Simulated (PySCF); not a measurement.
Isomers of C4H7F, one GFN2-xTB conformer each. Single-point energies are computed at PBE0/pcSseg-1 (PySCF, gas phase, no added dispersion term), electronic only.

Question: Rank them by PBE0/pcSseg-1 energy, lowest first (kJ/mol).
A. `[CH2:1]=[CH:2][CH2:3][CH2:4][F:5]` with C1–C2–C3–C4 121°, C2–C3–C4–F5 66°
B. `[CH2:1]=[C:2]([CH3:3])[CH2:4][F:5]` with C1–C2–C4–F5 0°
C. `[F:1][CH:2]1[CH2:3][CH2:4][CH2:5]1` with F1–C2–C3–C4 -130°, C2–C3–C4–C5 12°, C3–C4–C5–C2 -12°, F1–C2–C5–C4 130°
D. `C(=C(/C)F)/C`
E. `[F:1][CH2:2][CH:3]1[CH2:4][CH2:5]1` with F1–C2–C3–C4 -156°
F. `[CH3:1]/[CH:2]=[CH:3]\[CH2:4][F:5]` with C2–C3–C4–F5 -176°
G. `C/C=C(/C)F`
H. `CC1(F)CC1`

Answer: G (0.0), D (6.9), C (29.3), B (30.2), H (34.5), A (41.3), F (43.3), E (47.2).

As drawn, the lowest has a C=C bond outside aromatic rings, which the highest lacks; the highest has a three-membered ring, which the lowest lacks. Neighbours about 10 kJ/mol apart or less (C/C=C(/C)F and C/C=C(\C)F; FC1CCC1 and C=C(C)CF; C=C(C)CF and CC1(F)CC1; CC1(F)CC1 and C=CCCF; others) can change places with a better method, another conformer or zero-point energy. C/C=C(/C)F and C/C=C(\C)F are stereoisomers, 6.9 kJ/mol apart in the conformers taken. GFN2-xTB itself gives, in the same order: 24.8, 25.8, 0.0, 46.2, 26.0, 61.2, 51.9, 36.1. GFN2-xTB puts FC1CCC1 lowest instead; measured from each level's own lowest isomer, the values differ by up to 29.3 kJ/mol (FC1CCC1: 0.0 against 29.3).

Which frontier levels, dipoles and rotational constants go with these structures?

```csv
SMILES,"HOMO (eV, PBE0/pcSseg-1)",LUMO (eV),dipole (D),"A, B, C (MHz)"
C/C=C(/C)F,-6.90,0.90,1.49,"9405, 3643, 2714"
C/C=C(\C)F,-6.88,0.87,1.86,"8609, 3631, 2637"
FC1CCC1,-8.62,1.38,1.81,"10068, 4393, 3495"
C=C(C)CF,-7.38,0.40,2.03,"9123, 3679, 2711"
CC1(F)CC1,-7.84,1.53,1.75,"6719, 5301, 3971"
C=CCCF,-7.63,0.28,1.70,"13375, 2636, 2421"
C/C=C\CF,-7.31,0.32,2.19,"15776, 2447, 2177"
FCC1CC1,-8.46,1.63,1.90,"13145, 3126, 2833"
```

Time and hardware: 8 timed runs behind this (PBE0/pcSseg-1 NMR shielding; inputs of 12 atoms) took 6.4 to 13 s of wall time each (median 7.9 s), on one thread of Arm Neoverse V1 (where recorded). Some hosts were shared with other jobs.
